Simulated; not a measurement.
For antifluorite Na₂Se, PBE (plane waves, PAW) gives:

```
Quantity                    Value
-------------------  ------------
lattice parameter a       6.849 Å
cohesive energy      2.67 eV/atom
```

**Question.** What does r²SCAN+rVV10 (plane waves, PAW) give for the same quantities?

**Answer.** 
- lattice constant a: 6.751 Å (falls by 1.4 %)
- cohesive energy: 2.91 eV/atom (goes up by 0.24 eV/atom)

Changes are worked out from the printed values.

Unless a cell is named, each level is at its own relaxed cell (PBE 26.77, r²SCAN+rVV10 25.64 Å³/atom).

The program's density-functional and Hartree–Fock values are scalar-relativistic unless marked +SOC, with PAW data made under PBE.
